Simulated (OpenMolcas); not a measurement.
## OpenMolcas timings: C2H3F2 (SMILES [CH2]C(F)F)

The species is C2H3F2 (7 atoms), meant as a doublet with charge 0. SMILES: `[CH2]C(F)F`. The shape is that of a PBE0-D4/def2-TZVP optimisation. This is one conformer, not always the lowest.

```xyz
7

C    -0.4680    0.7431   -0.0251
C     0.3488   -0.4831   -0.0095
F     0.4999   -0.9444    1.2628
F    -0.2458   -1.4664   -0.7389
H    -1.0574    0.9780   -0.8997
H    -0.3760    1.4517    0.7854
H     1.3597   -0.3469   -0.4209
```

Program: OpenMolcas 26.06. Hardware: 1 thread of Arm Neoverse V1, shared host, so times are rough. Two-electron integrals are exact unless an approximation is named.

(1) Estimate their order by wall time, quickest first.
A. gradient at UHF/def2-SVP
B. energy at ROMP2/def2-TZVP, 4 core orbitals frozen
C. energy and properties of the singlet anion at r2SCAN/6-311+G** (Cholesky decomposition, PCM methylenechloride)
D. gradient at UHF/STO-3G

## Answers

(1) D (2.1 s), A (5.4 s), C (19 s), B (63 s).
